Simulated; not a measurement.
`NC(=S)CF`. Total charge 0; spin multiplicity 1.

```xyz
9

N    -0.8212    0.4100    0.9684
C    -0.1650   -0.5160    0.2785
S    -0.2097   -2.1317    0.5606
C     0.6779    0.0150   -0.8491
F     0.6045    1.3961   -0.9488
H    -0.7355    1.3836    0.7253
H    -1.4047    0.1266    1.7371
H     0.3342   -0.4186   -1.7899
H     1.7195   -0.2650   -0.6821
```

Problem. List the harmonic frequencies (cm⁻¹, unscaled) at PBE0-D4/def2-TZVP. (Estimate.)

Solution. The program gave: 92, 273, 368, 449, 482, 497, 658, 834, 978, 1009, 1065, 1251, 1304, 1398, 1443, 1470, 1632, 3091, 3147, 3586, 3722.

Problem. Is this a minimum?

Solution. Yes, all 21 modes are real.

Problem. Give the ideal-gas thermochemistry at 298.15 K and 1 bar (rigid rotor, harmonic oscillator; point group Cs, symmetry number 1).

Solution. Zero-point energy 172.0 kJ/mol; H(298) − E = 188.8 kJ/mol; entropy 315.1 J/(mol·K), of which translation 165.4, rotation 110.4, vibration 39.2; G(298) − E = 94.8 kJ/mol. Modes under 100 cm⁻¹ are hindered rotations or soft bends, so the harmonic entropy is rough.

Problem. And at 400, 500, 600, 800 and 1000 K?

Solution. 
```
T (K)  H − E (kJ/mol)  S (J/mol/K)  G − E (kJ/mol)
  400           198.4        342.6            61.3
  500           209.4        367.2            25.8
  600           221.8        389.7           -12.1
  800           249.6        429.6           -94.1
 1000           280.4        463.9          -183.5
```

Problem. Rotational constants (cm⁻¹)?

Solution. 0.3007, 0.08276, 0.0657.

Wall-clock times of runs on this molecule (9 atoms): PBE0-D4/def2-TZVP relaxation, 32 s; PBE0-D4/def2-TZVP vibrational analysis, 3 min. They ran on 2 threads of Arm Neoverse V1. The hosts were shared with other jobs. The program was a development build.
